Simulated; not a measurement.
Input for the program: R-CCSD(T)/aug-cc-pVQZ on CH4 (SMILES C).

Input:
```yaml
crystal:
  periodic: [false, false, false]
  atoms:
    - {symbol: C, position_ang: [0.03190326, 0.02945807, -0.07735461]}
    - {symbol: H, position_ang: [-0.97734099, -0.28654657, 0.18376286]}
    - {symbol: H, position_ang: [0.26346853, 0.96972907, 0.42142123]}
    - {symbol: H, position_ang: [0.74163091, -0.73660622, 0.23239895]}
    - {symbol: H, position_ang: [0.09864521, 0.16842008, -1.15532657]}
basis:
  gaussian:
    orbitals: aug-cc-pVQZ
magnetization: {spin_polarized: false}
correlation: {method: ccsd_t, electrons: outside_noble_gas}
scf: {lower_state_search: off}
```

Output:

```
WARN dft: RAYON_NUM_THREADS=1 ignored (pool sized by the plan → 1); use --threads N
Functional definition: HF
these checks for a lower state are left out or cut short: stability, starts, cluster_reference, orbital_swaps, neighbouring_geometries, increment
integrals: 1.90 GiB planned
1535 factors; integrals over basis functions are off by at most 6.3e-4 eV
mean field: 0.84 GiB planned
mean field evaluation 1: about -1092.8822 eV, gradient 2.5e1 eV
mean field evaluation 2: about -1092.8819 eV, gradient 2.5e1 eV
mean field evaluation 4: about -1094.3256 eV, gradient 1.6e0 eV
mean field evaluation 8: about -1094.3381 eV, gradient 2.4e-4 eV
mean field -1094.33812741 eV, -40.2161844134 hartree, gradient 8.0e-7 eV, S^2 0.000000; 0 other end points of the search recorded, 0 dependent functions left out
1 core orbitals not correlated
reference -1094.33812741 eV, -40.2161844134 hartree; 4, 4 occupied and 259, 259 virtual orbitals, 1535 factors
second order -5.74598264 eV of doubles, -0.00000000 eV of singles
coupled cluster: 2.06 GiB planned
cycle   1  -6.05015307 eV  change   -3.0e-1 eV  update   4.4e-2
cycle   2  -6.20027388 eV  change   -1.5e-1 eV  update   1.3e-2
cycle   3  -6.21882370 eV  change   -1.9e-2 eV  update   4.0e-3
cycle   4  -6.21820810 eV  change    6.2e-4 eV  update   8.5e-4
cycle   5  -6.21836981 eV  change   -1.6e-4 eV  update   2.0e-4
cycle   6  -6.21837925 eV  change   -9.4e-6 eV  update   5.9e-5
cycle   7  -6.21836712 eV  change    1.2e-5 eV  update   1.3e-5
cycle   8  -6.21837473 eV  change   -7.6e-6 eV  update   3.4e-6
perturbative correction -0.19091428 eV, -0.0070159702 hartree
Total energy: -1100.74741642 eV, -40.4517214402 hartree
Checks for a lower state left out: stability, starts, cluster_reference, orbital_swaps, neighbouring_geometries, increment
```

The calculation finished and met its thresholds.

Cost: very roughly 8 core-minutes.
